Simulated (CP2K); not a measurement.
# H2CO (formaldehyde): MP2/def2-TZVPP, part 2 of 2

CP2K 2026.2. The steps go on from the part before.

## Step 3: The distorted shape

The input, molecule.xyz:

```xyz
4

C      0.159805    -0.170776     0.232868
O      0.854605     0.375824     1.037468
H     -0.544800     0.559700    -0.790500
H      0.018305    -1.270476     0.228668
```

The input, molecule.inp:

```
&global
  project molecule
  run_type ENERGY
  print_level MEDIUM
&end

&force_eval
  method Quickstep
  &dft
    basis_set_file_name ./def2_tzvpp.basis
    potential_file_name POTENTIAL
    charge 0
    multiplicity 1
    &qs
      method GAPW
      eps_default 1.0E-10
    &end
    &mgrid
      cutoff 280
      rel_cutoff 50
      ngrids 4
    &end
    &poisson
      periodic NONE
      poisson_solver MULTIPOLE
    &end
    &scf
      scf_guess ATOMIC
      eps_scf 1.0E-07
      max_scf 150
      added_mos 5
      &diagonalization
        algorithm STANDARD
      &end
      &mixing
        method DIRECT_P_MIXING
        alpha 0.4
      &end
    &end
    &xc
      &xc_functional NONE
      &end
      &hf
        fraction 1
        &screening
          eps_schwarz 1.0E-10
          screen_on_initial_p F
        &end
        &interaction_potential
          potential_type COULOMB
        &end
        &memory
          max_memory 1050
        &end
      &end
      &wf_correlation
        &mp2
          method DIRECT_CANONICAL
        &end
        memory 900
      &end
    &end
    &print
      &moments
        periodic F
        reference COM
        max_moment 1
      &end
      &mo ON
        energies T
        occupation_numbers T
        ndigits 6
        &each
          qs_scf 0
        &end
        add_last NUMERIC
      &end
      &lowdin ON
      &end
      &hirshfeld OFF
      &end
    &end
  &end
  &subsys
    &cell
      abc [angstrom] 8.4 8.8 8.8
      periodic NONE
    &end
    &topology
      coord_file_name molecule.xyz
      coord_file_format XYZ
      &center_coordinates
      &end
    &end
    &kind C
      basis_set def2-TZVPP
      potential ALL
      lebedev_grid 194
      radial_grid 100
    &end
    &kind O
      basis_set def2-TZVPP
      potential ALL
      lebedev_grid 194
      radial_grid 100
    &end
    &kind H
      basis_set def2-TZVPP
      potential ALL
      lebedev_grid 194
      radial_grid 100
    &end
  &end
&end
```

Launch:

```console
OMP_NUM_THREADS=1 cp2k.psmp -i molecule.inp > molecule.out 2>&1
```

The log of the run:

```text
CP2K| version string:                                       CP2K version 2026.2
 CP2K| Input file name                                              molecule.inp

 GLOBAL| Basis set file name                                  ./def2_tzvpp.basis
 GLOBAL| Potential file name                                           POTENTIAL
 GLOBAL| Coordinate file name                                       molecule.xyz
 GLOBAL| Method name                                                        CP2K
 GLOBAL| Project name                                                   molecule
 GLOBAL| Run type                                                         ENERGY
 GLOBAL| FFT library                                                       FFTW3
 GLOBAL| Diagonalization library                                       ScaLAPACK
 GLOBAL| Global print level                                               MEDIUM
 GLOBAL| Total number of message passing processes                             1
 GLOBAL| Number of threads for this process                                    1
 GLOBAL| CPU model name                          Intel(R) Xeon(R) Platinum 8488C

 CELL| Volume [angstrom^3]:                                           650.496000
 CELL| Vector a [angstrom]:       8.400     0.000     0.000   |a| =     8.400000
 CELL| Vector b [angstrom]:       0.000     8.800     0.000   |b| =     8.800000
 CELL| Vector c [angstrom]:       0.000     0.000     8.800   |c| =     8.800000
 CELL| Angle (b,c), alpha [degree]:                                    90.000000
 CELL| Angle (a,c), beta  [degree]:                                    90.000000
 CELL| Angle (a,b), gamma [degree]:                                    90.000000
 CELL| Numerically orthorhombic:                                             YES
 CELL| Periodicity                                                          NONE

 GENERATE|  Preliminary Number of Bonds generated:                             0
 GENERATE|  Achieved consistency in connectivity generation.

 PW_GRID| Information for grid number                                          1
 PW_GRID| Cutoff [a.u.]                                                     41.1
 PW_GRID| spherical cutoff:                                                   NO
 PW_GRID|   Bounds   1              0      49                Points:          50
 PW_GRID|   Bounds   2              0      49                Points:          50
 PW_GRID|   Bounds   3              0      49                Points:          50
 PW_GRID| Volume element (a.u.^3)  0.3512E-01     Volume (a.u.^3)      4389.7647
 PW_GRID| Grid span                                                    HALFSPACE

 DFT| Spin restricted Kohn-Sham (RKS) calculation                            RKS
 DFT| Multiplicity                                                             1
 DFT| Number of spin states                                                    1
 DFT| Charge                                                                   0
 DFT| Self-interaction correction (SIC)                                       NO
 DFT| Cutoffs: density                                              1.000000E-10
 DFT|          gradient                                             1.000000E-10
 DFT|          tau                                                  1.000000E-10
 DFT|          cutoff_smoothing_range                               0.000000E+00
 DFT| XC density smoothing                                                  NONE
 DFT| XC derivatives                                                          PW

 FUNCTIONAL| NO EXCHANGE-CORRELATION FUNCTIONAL USED.

 QS| Method:                                                                GAPW
 QS| Density plane wave grid type                        NON-SPHERICAL FULLSPACE
 QS| Number of grid levels:                                                    4
 QS| Density cutoff [a.u.]:                                                140.0
 QS| Multi grid cutoff [a.u.]: 1) grid level                               140.0
 QS|                           2) grid level                                46.7
 QS|                           3) grid level                                15.6
 QS|                           4) grid level                                 5.2
 QS| Grid level progression factor:                                          3.0
 QS| Relative density cutoff [a.u.]:                                        25.0
 QS| Interaction thresholds: eps_pgf_orb:                                1.0E-05
 QS|                         eps_filter_matrix:                          0.0E+00
 QS|                         eps_core_charge:                            1.0E-12
 QS|                         eps_rho_gspace:                             1.0E-10
 QS|                         eps_rho_rspace:                             1.0E-10
 QS|                         eps_gvg_rspace:                             1.0E-05
 QS|                         eps_ppl:                                    1.0E-02
 QS|                         eps_ppnl:                                   1.0E-07
 QS| GAPW|      One center basis from orbital basis primitives
 QS| GAPW|                   eps_fit:                                    1.0E-04
 QS| GAPW|                   eps_iso:                                    1.0E-12
 QS| GAPW|                   eps_svd:                                    1.0E-08
 QS| GAPW|                   eps_cpc:                                    1.0E-10
 QS| GAPW|   atom-r-grid: quadrature:                                     GC_LOG
 QS| GAPW|      atom-s-grid:  max l :                                          6
 QS| GAPW|      max_l_rho0 :                                                   2

 ATOMIC KIND INFORMATION
[... 188 lines left out ...]
  Step     Update method      Time    Convergence         Total energy    Change
[... 1 line left out ...]
  Decoupling Energy:                                               0.0000028224
[... 2 lines left out ...]
  Decoupling Energy:                                               0.0002065127
[... 1 line left out ...]
  Decoupling Energy:                                               0.0003412325
[... 1 line left out ...]
  Decoupling Energy:                                               0.0003939386
[... 1 line left out ...]
  Decoupling Energy:                                               0.0004131029
[... 1 line left out ...]
  Decoupling Energy:                                               0.0003956039
[... 1 line left out ...]
  Decoupling Energy:                                               0.0003959366
[... 1 line left out ...]
  Decoupling Energy:                                               0.0003929380
[... 1 line left out ...]
  Decoupling Energy:                                               0.0003912103
[... 1 line left out ...]
  Decoupling Energy:                                               0.0003890240
[... 1 line left out ...]
  Decoupling Energy:                                               0.0003892545
[... 1 line left out ...]
  Decoupling Energy:                                               0.0003890385
[... 1 line left out ...]
  Decoupling Energy:                                               0.0003890343
[... 1 line left out ...]
  Decoupling Energy:                                               0.0003890346
[... 1 line left out ...]
  Decoupling Energy:                                               0.0003890328
[... 1 line left out ...]
  Decoupling Energy:                                               0.0003890345
[... 2 lines left out ...]
  *** SCF run converged in    16 steps ***

  Electronic density on regular grids:        -11.5858671154        4.4141328846
  Core density on regular grids:               16.0000000000        0.0000000000
  Hard and soft densities (Lebedev):          -29.1033605438      -24.6892288972
  Total Rho_soft + Rho1_hard - Rho1_soft      -15.9999987620
  Total charge density (r-space):               0.0000012380
  Total Rho_soft + Rho0_soft (g-space):         0.0000011990

  Overlap energy of the core charge distribution:               0.00000327571448
  Self energy of the core charge distribution:               -104.84381476465852
  Core Hamiltonian energy:                                    -13.24669178919893
  Hartree energy:                                              31.60244682640686
  Exchange-correlation energy:                                  0.00000000000000
  Hartree-Fock Exchange energy:                               -13.98074367567649

  GAPW| Exc from hard and soft atomic rho1:                     0.00000000000000
  GAPW| local Eh = 1 center integrals:                        -13.40634426517606

  Total energy:                                              -113.87514439258867

 MO| EIGENVALUES AND OCCUPATION NUMBERS
 MO|
 MO|  Index      Eigenvalue [a.u.]        Eigenvalue [eV]             Occupation
 MO|      1             -20.589527            -560.269535               2.000000
 MO|      2             -11.375331            -309.538505               2.000000
 MO|      3              -1.423153             -38.725955               2.000000
[... 9 lines of this table left out ...]
 MO|     13               0.319982               8.707163               0.000000
 MO| Sum:                                                              16.000000
 MO| E(Fermi):           -0.421768 a.u.        -11.476891 eV
 MO| Band gap:            0.530507 a.u.         14.435817 eV

 !-----------------------------------------------------------------------------!
                     Mulliken Population Analysis

 #  Atom  Element  Kind  Atomic population                           Net charge
       1     C        1          5.753621                              0.246379
       2     O        2          8.350441                             -0.350441
       3     H        3          0.976493                              0.023507
       4     H        3          0.919444                              0.080556
 # Total charge                             16.000000                 -0.000000

 !-----------------------------------------------------------------------------!

 LOWDIN POPULATION ANALYSIS

 #  Atom  Element  Kind  Atomic population                           Net charge
       1     C        1          6.107791                             -0.107791
       2     O        2          7.911219                              0.088781
       3     H        3          0.963856                              0.036144
       4     H        3          1.017134                             -0.017134
 # Total charge                             16.000000                 -0.000000

 ELECTRIC/MAGNETIC MOMENTS
  Reference Point [Bohr]              8.59206533      9.19063464      9.26650315
  Charges
    Electronic=    -16.00000000    Core=    16.00000000    Total=    -0.00000000
  Dipoles are based on the traditional operator.
  Dipole moment [Debye]
    X= -0.1344113E+01 Y= -0.1503192E+01 Z= -0.1481872E+01  Total=      2.5024328

 MP2 section
 -----------

  Used number of processes per group:                                          1
  Maximum allowed memory usage per MPI process:                       900.00 MiB
  Available memory per MPI process for MP2:                           508.00 MiB

  Canonical Direct Methods:
  Maximum used batch size:                                                     8
  Number of integral recomputations:                                           1

  Total MP2 Time=                                                       1.580482
  MP2 Coulomb Energy =                                         -0.33680569100232
  MP2 Exchange Energy =                                         0.23736017526944
  MP2 Energy SO component (singlet) =                          -0.33680569100232
  MP2 Energy SS component (triplet) =                          -0.09944551573288
  Scaling factor SO                 =                           1.00000000000000
  Scaling factor SS                 =                           1.00000000000000
  Second order perturbation energy  =                          -0.43625120673521

 ENERGY| Total FORCE_EVAL ( QS ) energy [hartree]           -114.311395599323873

 MEMORY| Estimated peak process memory [MiB]                                 508

 -------------------------------------------------------------------------------
 ----                             MULTIGRID INFO                            ----
 -------------------------------------------------------------------------------
 count for grid        1:           7901          cutoff [a.u.]          140.00
 count for grid        2:           1710          cutoff [a.u.]           46.67
 count for grid        3:            458          cutoff [a.u.]           15.56
 count for grid        4:             67          cutoff [a.u.]            5.19
 total gridlevel count  :          10136

 -------------------------------------------------------------------------------
 -                                                                             -
 -                                T I M I N G                                  -
 -                                                                             -
 -------------------------------------------------------------------------------
 SUBROUTINE                       CALLS  ASD         SELF TIME        TOTAL TIME
                                MAXIMUM       AVERAGE  MAXIMUM  AVERAGE  MAXIMUM
 CP2K                                 1  1.0    0.014    0.014   11.222   11.222
 qs_energies                          1  2.0    0.000    0.000   10.972   10.972
 scf_env_do_scf                       1  3.0    0.000    0.000    9.259    9.259
 scf_env_do_scf_inner_loop           16  4.0    0.001    0.001    9.259    9.259
 qs_ks_update_qs_env                 16  5.0    0.000    0.000    8.106    8.106
 rebuild_ks_matrix                   16  6.0    0.000    0.000    8.105    8.105
 qs_ks_build_kohn_sham_matrix        16  7.0    0.003    0.003    8.105    8.105
 hfx_ks_matrix                       16  8.0    0.001    0.001    5.662    5.662
 integrate_four_center               16  9.0    0.006    0.006    5.660    5.660
 integrate_four_center_main          16 10.0    0.002    0.002    3.281    3.281
 integrate_four_center_bin           16 11.0    3.279    3.279    3.279    3.279
 fft_wrap_pw1pw2                    181  9.3    0.002    0.002    1.676    1.676
 mp2_main                             1  3.0    0.000    0.000    1.584    1.584
 mp2_direct_energy                    1  4.0    0.000    0.000    1.580    1.580
 mp2_canonical_direct_single_ba       1  5.0    1.546    1.546    1.580    1.580
 -------------------------------------------------------------------------------

 -------------------------------------------------------------------------------
```

Wall time 13 s (1 thread of Intel Xeon Platinum 8488C (Sapphire Rapids), shared host); peak memory 0.49 GiB.

## Step 4: What came out

The summary covers parts 1 to 2.

Level: MP2/def2-TZVPP.

| quantity | value |
| --- | --- |
| first shape: total energy | -114.34750 Eh |
| first shape: dipole moment (of the density that the program reports) | 2.77 D |
| first shape: HOMO energy (Hartree–Fock orbitals) | -11.99 eV |
| first shape: LUMO energy (Hartree–Fock orbitals) | 3.06 eV |
| first shape: HOMO–LUMO gap (Hartree–Fock orbitals) | 15.05 eV |
| first shape: correlation energy | -429.9 mEh |
| distorted shape: total energy | -114.31140 Eh |
| distorted shape: dipole moment (of the density that the program reports) | 2.50 D |
| distorted shape: HOMO energy (Hartree–Fock orbitals) | -11.48 eV |
| distorted shape: LUMO energy (Hartree–Fock orbitals) | 2.96 eV |
| distorted shape: HOMO–LUMO gap (Hartree–Fock orbitals) | 14.44 eV |
| distorted shape: correlation energy | -436.3 mEh |
| energy change with the C1–H3 bond stretched from 1.109 to 1.441 Å | 0.982 eV |

In words: With the C1–H3 bond stretched from 1.109 to 1.441 Å the energy rises by 0.98 eV (22.7 kcal/mol). The first shape isn't relaxed at this level, so the change isn't measured from a minimum.
